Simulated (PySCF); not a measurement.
Protons, H atoms and electrons added to or taken from C=CC#N. Gas-phase values, no solvent. One relaxed conformer stands for each flexible species; it need not be the lowest. Strings in code marks are SMILES.

The dipole moment from two functionals at the same geometries (r2SCAN-D4/def2-TZVP), both in PySCF: PBE-D3(BJ)/def2-TZVP and r2SCAN-D4/def2-TZVP. 

```json
[
 {"species": "neutral parent (`C=CC#N`)", "r2SCAN-D4/def2-TZVP (D)": "4.01"},
 {"species": "H atom removed from C1 (`N#C/C=[C]/[H]`)", "r2SCAN-D4/def2-TZVP (D)": "4.28"},
 {"species": "H atom removed from C2 (`C(#N)[C]=C`)", "r2SCAN-D4/def2-TZVP (D)": "3.96"}
]
```

### Question
What does PBE-D3(BJ)/def2-TZVP give for each?

### Answer

- neutral parent (`C=CC#N`): 3.88
- H atom removed from C1 (`N#C/C=[C]/[H]`): 4.15
- H atom removed from C2 (`C(#N)[C]=C`): 3.87
Over these rows, drawn at random from the members with no instability flagged (it was tested for open shells, ions and some series alone), PBE minus r2SCAN-D4: mean -0.12 D, from -0.13 D to -0.09 D.
